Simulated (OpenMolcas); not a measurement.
# [CH5N2]+ (SMILES NC=[NH2+]): a first try and a second

Aim: a saddle-point search of [CH5N2]+ at HF/ANO-XS-VDZ (DKH2, constraint dihedral, constraint atoms (7, 3, 2, 1), constraint value -95).

Program for the calculation: OpenMolcas 26.06.

11 further runs of the same task are left out: 1 that didn't finish, 10 set aside as unsound or not needed.

### Step 1. The structure to begin with

The species is [CH5N2]+ (8 atoms), meant as a singlet with charge +1. As SMILES, `NC=[NH2+]`. The shape is that of a GFN2-xTB optimisation. This is one conformer, not always the lowest. The run starts from this shape.

Bond lengths: N1–C2 1.303 Å, C2–N3 1.303 Å, N1–H4 1.014 Å, N1–H5 1.011 Å, C2–H6 1.087 Å, N3–H7 1.011 Å, N3–H8 1.014 Å. Angles: N1–C2–N3 124.5°, N1–C2–H6 117.7°, N3–C2–H6 117.7°, C2–N1–H4 121.8°, C2–N1–H5 121.3°, C2–N3–H7 121.4°, C2–N3–H8 121.8°, H4–N1–H5 116.9°, H7–N3–H8 116.9°.

### Step 2. Try one

File test.input:

```
&GATEWAY
 COORD
 8
 angstrom
 N       -0.525660       0.787580      -0.677830
 C       -0.032990       0.216180       0.383920
 N        0.550180      -0.948450       0.392130
 H       -0.483640       0.346750      -1.589780
 H       -0.969190       1.694640      -0.628910
 H       -0.113990       0.747980       1.328360
 H        0.916400      -1.347590       1.245600
 H        0.658880      -1.497080      -0.453490
 BASIS=ANO-XS-VDZ
 GROUP=NoSym
>>> EXPORT MOLCAS_MAXITER=30
>>> Do While

&SEWARD
 RELATIVISTIC=R02E00

&SCF
 CHARGE=1
 PRORBITALS=1 1
 Multiplicity=1

&SLAPAF
 FINDTS
 TSCONSTRAINTS
 a = Dihedral H7 N3 C2 N1
 Value
 a = -95 degree
 End of TSConstraints
>>> EndDo
>>> COPY $Project.Opt.xyz $CurrDir/final.xyz
>>> COPY $Project.slapaf.h5 $CurrDir/final.slapaf.h5

&MCKINLEY
```

On the command line:

```sh
$ export MOLCAS_MEM=1860
$ pymolcas test.input > test.log
```

Log:

```text
--- Start Module: gateway ---

                                              &GATEWAY

                       available to each process: 1.9 GB of memory, 1 thread

++    Symmetry information:
      ---------------------

                    Character Table for C1

                             E
                    a        1  x, y, xy, Rz, z, xz, Ry, yz, Rx, I
--

++    Basis set information:
      ----------------------

      Basis set label: N.ANO-XS...3S2P.

      Electronic valence basis set:
      ------------------
      Associated Effective Charge   7.000000 au
      Associated Actual Charge      7.000000 au
      Nuclear Model: Finite nucleus - Gaussian distribution
        Gaussian exponent, Xi/bohr**(-2):  6.28656E+08

      Shell  nPrim  nBasis  Cartesian Spherical Contaminant
         s       8       3        X
         p       4       2        X

[... 141 lines left out ...]
                  Two-Electron Repulsion integrals

                   Integrals are discarded if absolute value <: 1.00E-14
                   Integral cutoff threshold is set to       <: 1.00E-16

            Nuclear Potential Energy             80.05546424 au

      Basis set specifications :
      Symmetry species         a
      Basis functions           37

--- Stop Module: seward /rc=_RC_ALL_IS_WELL_ ---

--- Start Module: scf ---

                                                &SCF

                       available to each process: 1.9 GB of memory, 1 thread

 Unidentified key word:Multiplicity
 >>>>> Input file for module SCF  <<<<<
CHARGE
1
PRORBITALS
1 1
 ******   Error  *******
Multiplicity

 ###############################################################################
 ###    ERROR: Error in FindErrorLine                                        ###
 ###############################################################################
--- Stop Module: scf /rc=_RC_INPUT_ERROR_ ---

>>> END DO

.####################.
.# User input error #.
.####################.

    Timing: Wall=0.95 User=0.67 System=0.27
```

It took 1.2 s on 1 thread of Arm Neoverse V2, shared host; peak memory 0.37 GiB.

### Step 3. What went wrong

The job stopped with an error part of the way.

The log says `ERROR: Error in FindErrorLine`. The cause is that the input text is malformed or holds a word that the program doesn't know (`Multiplicity=1`).

### Step 4. Try two

File test.input:

```
* CH5N2 Hartree-Fock
&GATEWAY
Coord
8
angstrom
N       -0.525660       0.787580      -0.677830
C       -0.032990       0.216180       0.383920
N        0.550180      -0.948450       0.392130
H       -0.483640       0.346750      -1.589780
H       -0.969190       1.694640      -0.628910
H       -0.113990       0.747980       1.328360
H        0.916400      -1.347590       1.245600
H        0.658880      -1.497080      -0.453490
Basis = ANO-XS-VDZ
Group = NoSym
>>> EXPORT MOLCAS_MAXITER=50
>>> Do While
&SEWARD
Relativistic = R02E00
&SCF
Charge = 1
PrOrbitals = 0
&SLAPAF
FindTS
TSConstraints
a = Dihedral H7 N3 C2 N1
Value
a = -95 degree
End of TSConstraints
>>> EndDo
>>> COPY $Project.Opt.xyz $CurrDir/final.xyz
>>> COPY $Project.slapaf.h5 $CurrDir/final.slapaf.h5
&MCKINLEY
```

On the command line:

```sh
$ export MOLCAS_MEM=1860
$ pymolcas test.input > test.log
```

Log:

```text
--- Start Module: gateway ---
[...]
--- Stop Module: gateway /rc=_RC_ALL_IS_WELL_ ---
[...]
      Basis functions           37
[...]
       Convergence after  12 Iterations
[...]
::    Total SCF energy                               -149.4767130256
[...]
 *              Molecular gradients               *
 **************************************************
  Irreducible representation: a
 ------------------------------------------------------------------------------------------
                              X                       Y                       Z
 ------------------------------------------------------------------------------------------
  N1                6.13687983785161E-03   -5.67877558212704E-03    1.68113918526656E-02
  C2                1.58220847081730E-03   -1.05787878874244E-02   -1.88421001335213E-02
  N3               -7.82945125193502E-03    1.68829875949230E-02    3.09825061298574E-03
  H4                2.09984395793833E-03   -8.27851765209942E-03   -1.04132479220773E-02
  H5               -5.39593027852270E-03    1.11887533776125E-02    1.01379362309882E-03
  H6               -8.73980733341995E-04    5.79777681796334E-03    1.03127661825724E-02
  H7                4.40484005647224E-03   -4.62228902635209E-03    1.06895791440662E-02
  H8               -1.24410059265001E-04   -4.71114764253544E-03   -1.26704333597831E-02
[...]
 ###    WARNING:  Warning: dihedral angle close to end of range              ###
 ###############################################################################
 A        : Dihedral=   179.9858   / degree    3.141346 / rad
[...]
     Frequency:      i797.96    570.52    712.07    775.47   1061.49   1120.25
[...]
     Frequency:      1376.01   1605.06   1695.25   1870.54   2177.93   2231.50
[...]
       Convergence after   4 Iterations
[...]
::    Total SCF energy                               -149.4326428382
[...]
      Total spin, S                                     0.0000000000
[...]
      Total electronic charge=   24.000000
      Total            charge=    1.000000
[...]
      Dipole Moment (debye):
      Origin of the operator (angstrom)=   -0.0150   -0.0014   -0.0251
                   X= -4.3088E-01               Y=  1.7217E+00               Z=  3.4651E-01           Total=  1.8083E+00
      Center of Charge (angstrom)
[...]
--- Start Module: mckinley ---
[...]
--- Stop Module: mckinley /rc=_RC_INVOKED_OTHER_MODULE_ ---
--- Start Module: mclr ---
[...]
        Frequency:         3657.35 cm-1
      ---------------------------------
[...]
        Frequency:         3692.02 cm-1
      ---------------------------------
[...]
        Frequency:         3782.08 cm-1
      ---------------------------------
[...]
        Frequency:         3809.51 cm-1
      ---------------------------------
[...]
--- Stop Module: mclr /rc=_RC_ALL_IS_WELL_ ---
[...]
```

It took 41 s on 1 thread of Arm Neoverse V2, shared host; peak memory 0.38 GiB.

The path in brief:

```
step  energy from the first frame kept (eV)  largest force (eV/Å)
   0                                 0.0000                1.1141
   1                                 0.0067                0.7942
   2                                 0.0710                0.7401
   3                                 0.1519                1.4521
   4                                 0.3413                2.0492
   5                                 0.5023                2.3012
   6                                 0.6879                2.4936
   7                                 0.7882                2.3675
   8                                 0.8901                2.1338
   9                                 1.0565                2.0544
  10                                 1.1262                1.9097
  11                                 1.2181                1.4421
  12                                 1.2805                0.9989
  13                                 1.2987                0.7701
  14                                 1.2926                0.6228
  15                                 1.2786                0.5512
  16                                 1.2495                0.4811
  17                                 1.2322                0.4103
  18                                 1.2117                0.2889
  19                                 1.1999                0.1361
  20                                 1.1993                0.0592
  21                                 1.1992                0.0246
  22                                 1.1992                0.0062
```

After the run. Bond lengths: N1–C2 1.279 Å, C2–N3 1.381 Å, N1–H4 1.005 Å, N1–H5 1.003 Å, C2–H6 1.077 Å, N3–H7 1.002 Å, N3–H8 1.002 Å. Angles: N1–C2–N3 119.6°, N1–C2–H6 117.7°, N3–C2–H6 122.7°, C2–N1–H4 119.8°, C2–N1–H5 122.6°, C2–N3–H7 118.5°, C2–N3–H8 118.4°, H4–N1–H5 117.6°, H7–N3–H8 114.8°.

### Step 5. Outcome

Level: HF/ANO-XS-VDZ (DKH2, constraint dihedral, constraint atoms (7, 3, 2, 1), constraint value -95).

| quantity | value |
| --- | --- |
| total energy at the end | -149.43264 Eh |
| HOMO energy | -17.27 eV |
| LUMO energy | -3.52 eV |
| HOMO–LUMO gap | 13.75 eV |
| lowest harmonic wavenumber | 712i cm⁻¹ (imaginary) |
| highest harmonic wavenumber | 3810 cm⁻¹ |

In words: 1 mode is imaginary (lowest 712i cm⁻¹): a first-order saddle point.
